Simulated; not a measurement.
Cost and result for the atomization energy of C4H6F2 (`C/C=C(/F)CF`) (12 atoms, 11 bonds).

Z-matrix (Å, degrees):
```
C
C 1 1.490
H 1 1.086 2 112.9
H 1 1.094 2 110.2 3 121.3
H 1 1.094 2 110.2 3 -121.3
C 2 1.321 1 128.6 3 0.0
H 2 1.087 1 117.0 3 -180.0
C 6 1.492 2 133.9 1 0.0
F 6 1.354 2 119.0 1 -179.9
F 8 1.372 6 113.3 2 0.4
H 8 1.096 6 109.1 2 -120.7
H 8 1.096 6 109.1 2 121.4
```

Total charge 0; spin multiplicity 1. The structure was optimised at the PBE0-D4/def2-TZVP level. It is one conformer, not always the lowest. Program: an electronic-structure code. All runs use 4 threads of an Arm Neoverse V1 on a shared host. Times are those of one run each, without the atoms' runs, and a repeat can differ threefold. Electronic energies, without spin–orbit coupling; frozen cores. CCSD(T)/CBS adds CCSD(T) − MP2 in def2-TZVPP to the MP2 limit, and its time is that of the two runs behind it. T1 = 0.011. B3LYP takes the VWN-RPA correlation (the form of Gaussian; ORCA's B3LYP/G).

CCSD(T)/CBS is a level of theory with its own doubt, some kJ/mol a heavy atom from the limit and from the frozen cores, so smaller differences don't rank the functionals.

| level | functions | wall time | atomization (kcal/mol) | difference from CCSD(T)/CBS | per bond |
| --- | --- | --- | --- | --- | --- |
| PBE-D4/def2-TZVPP (with forces) | 270 | 3 s | 1208.4 | 39.0 | 3.5 |
| PBE0-D4/def2-TZVPP | 270 | 3.5 s | 1181.5 | 12.1 | 1.1 |
| B3LYP-D4/def2-TZVPP (with forces) | 270 | 5.5 s | 1171.5 | 2.1 | 0.2 |
| r2SCAN-D4/def2-TZVPP (with forces) | 270 | 6 s | 1176.4 | 7.0 | 0.6 |
| B2PLYP/def2-TZVPP | 270 | 7 s | 1160.8 | -8.6 | -0.8 |
| ωB97X-V/def2-TZVPP | 270 | 9 s | 1172.6 | 3.2 | 0.3 |
| ωB97M-V/def2-TZVPP (with forces) | 270 | 14 s | 1174.6 | 5.2 | 0.5 |
| MP2/def2-QZVPP | 522 | 31 s | 1183.2 | 13.8 | 1.3 |
| CCSD(T)/def2-TZVPP | 270 | 6.1 min | 1141.8 | -27.6 | -2.5 |
| CCSD(T)/CBS(def2) | – | 6.6 min | 1169.4 | 0.0 | 0.0 |

In def2-TZVPP, CCSD(T) changes the Hartree–Fock value by +285.5 kcal/mol (the triples alone add +18.4 kcal/mol) and MP2 changes it by +310.7 kcal/mol; breaking electron pairs costs correlation energy, which Hartree–Fock lacks. From PBE to PBE0 (25 % exact exchange), in def2-TZVPP and without D4, the atomization energy moves by −26.1 kcal/mol: exact exchange takes away binding that semilocal exchange gives to molecules. The D4 term adds +7.6 kcal/mol with B3LYP and +4.0 kcal/mol with PBE0; it sums over pairs of atoms, weighted by their polarisabilities, and B3LYP, whose exchange is more repulsive, gets the larger term.
